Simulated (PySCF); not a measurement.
Intended: C2H6O, triplet, at the geometry of the source list (a higher spin typed on purpose: for a closed-shell molecule this is an excited state), CASSCF(8,9)/6-31G (PySCF).

Here is a job for PySCF.
```python
from pyscf import gto, scf, mcscf
import numpy

mol = gto.M(
    atom='''
C    -0.871800    0.219300    0.194800
C     0.397900   -0.352100   -0.424700
O     1.553000    0.368900   -0.061000
H    -1.738300   -0.344000   -0.140000
H    -0.993100    1.260500   -0.094600
H    -0.823600    0.166000    1.282600
H     0.506400   -1.410800   -0.144300
H     0.351300   -0.288400   -1.514300
H     1.618200    0.380700    0.901500
''',
    basis='6-31g',
    charge=0,
    spin=2,
    verbose=4,
)

mf = scf.ROHF(mol)
mf.kernel()
mc = mcscf.CASSCF(mf, 9, 8)
mc.fix_spin_(ss=2.0)
mc.max_cycle_macro = 1
mc.kernel()
occ = numpy.linalg.eigvalsh(mc.fcisolver.make_rdm1(mc.ci, mc.ncas, mc.nelecas))[::-1]
ss = mc.fcisolver.spin_square(mc.ci, mc.ncas, mc.nelecas)[0]
print('natural occupations', occ.round(4), ' <S^2>', round(ss, 4))
```

What the program printed (banner, timings and long lists left out):

```
max_cycle_macro = 1
max_cycle_micro = 4
conv_tol = 1e-07
conv_tol_grad = None
orbital rotation max_stepsize = 0.02
orbital rotation threshold for CI restart = 0.01
augmented hessian ah_max_cycle = 30
augmented hessian ah_conv_tol = 1e-12
augmented hessian ah_linear dependence = 1e-14
augmented hessian ah_level shift = 1e-08
augmented hessian ah_start_tol = 2.5
augmented hessian ah_start_cycle = 3
augmented hessian ah_grad_trust_region = 3
kf_trust_region = 3
kf_interval = 4
ci_response_space = 4
ci_grad_trust_region = 3
with_dep4 0
natorb = False
canonicalization = True
sorting_mo_energy = False
ao2mo_level = 2
internal_rotation = False
******** <class 'pyscf.fci.addons.SpinPenaltyFCISolver'> ********
max. cycles = 50
conv_tol = 1e-08
davidson only = True
linear dependence = 1e-12
level shift = 0.001
max iter space = 12
nroots = 1
pspace_size = 400
spin = None
CASCI E = -153.753468437492  S^2 = 2.0000000
Set conv_tol_grad to 0.000316228
macro iter   1 ( 21 JK    4 micro), CASSCF E = -153.765236083077  dE = -1.17676456e-02  S^2 = 2.0000000
               |grad[o]|=0.00855  |grad[c]|=0.0219  |ddm|=0.0265  |maxRot[o]|=0.307
1-step CASSCF not converged,   1 macro ( 21 JK   4 micro) steps
CASSCF canonicalization
Density matrix diagonal elements [1.9887254  1.98955575 1.99625182 1.00031648 0.99957704 0.00390985
 0.00335884 0.00374561 0.0145592 ]
CASSCF energy = -153.765236083077
CASCI E = -153.765236083077  E(CI) = -12.8484703277684  S^2 = 2.0000000
natural occupations [1.9973e+00 1.9932e+00 1.9841e+00 1.0003e+00 9.9960e-01 1.5800e-02
 6.7000e-03 2.3000e-03 7.0000e-04]  <S^2> 2.0
```

Task: Why isn't this the intended calculation, and what should change?

Result: max_cycle_macro is too small. The run doesn't converge: `1-step CASSCF not converged,   1 macro ( 21 JK   4 micro) steps`. Mend: leave the default.
```diff
 mc.fix_spin_(ss=2.0)
-mc.max_cycle_macro = 1
 mc.kernel()
```
The mended run converges to -153.80505 Eh.
